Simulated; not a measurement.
# Ligand exchange: C5H12 + NaSH → C4H10S + CH3Na

Species: C5H12 (pentane) `CCCCC`, singlet; NaSH `[Na][SH]`, singlet; C4H10S (1-butanethiol) `CCCCS`, singlet; CH3Na `[CH3][Na]`, singlet. The partners trade CH3 for SH: C–CH3 and Na–SH bonds give way to C–SH and Na–CH3.

Shapes, held fixed at every level: PBE0-D4/def2-TZVP. Flexible molecules stand in one conformer, not always the lowest. Programs: an electronic-structure code. Electronic energies: no zero-point or thermal term.

```
                level                   kind  ΔE (kJ/mol)  less CCSD(T)/def2-TZVPP
          HF/def2-SVP           Hartree–Fock       +242.7                    +40.9
  B3LYP-D4/def2-TZVPP          global hybrid       +194.7                     -7.1
   PBE0-D4/def2-TZVPP          global hybrid       +201.1                     -0.7
r2SCAN0-D4/def2-TZVPP          global hybrid       +212.6                    +10.8
    B2PLYP/def2-TZVPP          double hybrid       +198.1                     -3.7
         MP2/def2-SVP    perturbation theory       +216.7                    +14.9
        CCSD/def2-SVP  coupled cluster or CI       +217.6                    +15.8
   CCSD(T)/def2-TZVPP  coupled cluster or CI       +201.8                      0.0
```

The highest level, CCSD(T)/def2-TZVPP, gives ΔE = +201.8 kJ/mol; the levels span +194.7 to +242.7. The column of differences is taken from that level and isn't an error. No measured value is set beside it here. Correlated rows may include outer-core shells of Na, which these sets cover unevenly.

Cost: 21 timed runs behind this (inputs of 3 to 17 atoms) took 0.36 s to 18 min of wall time each (median 5.5 s), on 2 to 4 threads of AMD EPYC 7R13 or Arm Neoverse V1 (where recorded), plus one NVIDIA H100 GPU for 6 of the runs. Some hosts and some GPUs were shared with other jobs. The program was a development build.
